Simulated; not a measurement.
Input (CCSD(T)/aug-cc-pVDZ):

Input:
```yaml
crystal:
  periodic: [false, false, false]
  atoms:
    - {symbol: O, position_ang: [0.05728725, 0.81312084, -0.03996413]}
    - {symbol: O, position_ang: [0.04221979, -0.70897730, -0.01520246]}
    - {symbol: H, position_ang: [-0.79605634, -0.83314830, 0.44133267]}
basis:
  gaussian:
    orbitals: aug-cc-pVDZ
total_charge: -1
magnetization: {spin_polarized: false}
correlation: {method: ccsd_t, electrons: outside_noble_gas}
output: {forces: true}
```

Output:

```
Functional definition: HF
integrals: 0.02 GiB planned
521 factors; integrals over basis functions are off by at most 8.3e-4 eV
mean field: 0.09 GiB planned
mean field evaluation 1: about -4085.0061 eV, gradient 2.7e1 eV
mean field evaluation 2: about -4085.0068 eV, gradient 2.7e1 eV
mean field evaluation 4: about -4086.6549 eV, gradient 3.1e0 eV
mean field evaluation 8: about -4086.6983 eV, gradient 2.2e-1 eV
mean field evaluation 16: about -4086.6852 eV, gradient 1.7e0 eV
mean field -4086.69880579 eV, -150.1834110487 hartree, gradient 1.2e-6 eV, S^2 0.000000; 0 other end points of the search recorded, 0 dependent functions left out
2 core orbitals not correlated
reference -4086.69880579 eV, -150.1834110487 hartree; 7, 7 occupied and 46, 46 virtual orbitals, 521 factors
densities: 0.12 GiB planned
second order -11.65134330 eV of doubles, -0.00000000 eV of singles
coupled cluster: 0.11 GiB planned
cycle   1  -11.34528771 eV  change    3.1e-1 eV  update   1.1e-1
cycle   2  -11.75060443 eV  change   -4.1e-1 eV  update   3.6e-2
cycle   3  -11.87668696 eV  change   -1.3e-1 eV  update   2.2e-2
cycle   4  -11.86123923 eV  change    1.5e-2 eV  update   5.9e-3
cycle   5  -11.85882355 eV  change    2.4e-3 eV  update   2.8e-3
cycle   6  -11.86010617 eV  change   -1.3e-3 eV  update   1.3e-3
cycle   7  -11.86004799 eV  change    5.8e-5 eV  update   6.7e-4
cycle   8  -11.85994120 eV  change    1.1e-4 eV  update   3.4e-4
cycle   9  -11.86004424 eV  change   -1.0e-4 eV  update   1.9e-4
cycle  10  -11.86004786 eV  change   -3.6e-6 eV  update   1.1e-4
cycle  11  -11.85998151 eV  change    6.6e-5 eV  update   4.6e-5
cycle  12  -11.86001090 eV  change   -2.9e-5 eV  update   2.8e-5
cycle  13  -11.86000585 eV  change    5.1e-6 eV  update   9.0e-6
cycle  14  -11.86001714 eV  change   -1.1e-5 eV  update   5.5e-6
cycle  15  -11.86002105 eV  change   -3.9e-6 eV  update   2.3e-6
perturbative correction -0.43693764 eV, -0.0160571620 hartree
the calculation of the forces begins
Total energy: -4098.99576447 eV, -150.6353159452 hartree
Atom 0 at     0.057287     0.813121    -0.039964 Å, force    -0.001354     0.542115    -0.005170 eV/Å
Atom 1 at     0.042220    -0.708977    -0.015202 Å, force     0.235400    -0.519656    -0.122161 eV/Å
Atom 2 at    -0.796056    -0.833148     0.441333 Å, force    -0.234046    -0.022459     0.127331 eV/Å
Dipole moment:    -0.292024    -0.494599     0.163956 e Å
```
